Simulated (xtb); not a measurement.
acetone (C₃H₆O), SMILES CC(C)=O. All values are semi-empirical tight-binding results from xtb (GFN2-xTB unless named), good for trends rather than for accurate numbers. The structure is a stationary point at GFN2-xTB.

Optimised geometry:

```xyz
10

C     -1.2220    -0.1068    -0.6984
C     -0.0125    -0.0003     0.1979
C      1.2997     0.1142    -0.5386
O     -0.0880    -0.0081     1.3989
H     -1.1333    -0.9860    -1.3328
H     -1.2825     0.7678    -1.3421
H     -2.1267    -0.1810    -0.1014
H      2.1203     0.2053     0.1678
H      1.4512    -0.7678    -1.1569
H      1.2834     0.9841    -1.1912
```
Charge 0, spin multiplicity 1.

The geometry has at least one imaginary mode, so it is a saddle point at that level.

Computed properties:
```
Quantity                                         Value
---------------------------------------  -------------
point group as xtb finds it                        C2v
orbital gap                                    4.10 eV
dipole moment                                   3.42 D
static polarisability (D4 model)            41.4 bohr³
solvation energy, GFN2-xTB/ALPB(water)   -3.3 kcal/mol
solvation energy, GFN2-xTB/ALPB(hexane)  -3.7 kcal/mol
```

### Question
Give the IR lines (harmonic; lines under 4 % of the strongest left out, lines within 3 cm⁻¹ merged). (An estimate is asked for; the answer gives what the named calculation found.)

### Answer
ν (cm⁻¹): 520 (w), 1061 (w), 1199 (s), 1366 (w), 1375 (w), 1459 (w), 1468 (w), 1784 (vs), 3031 (w), 3038 (w), 3060 (w) (against the strongest line: vs over 80 %, s over 45 %, m over 15 %, w over 4 %, vw less). 1 imaginary mode(s) remain.

### Question
Give the atomic charges and the Wiberg bond orders between heavy atoms. (Estimate from the structure and the level; the computed values follow.)

### Answer
charges (e) C1 -0.14, C2 0.25, C3 -0.14, O4 -0.35, H5 0.06, H6 0.06, H7 0.07, H8 0.07, H9 0.06, H10 0.06. Bond orders C1–C2 1.00, C2–C3 1.00, C2–O4 1.87.
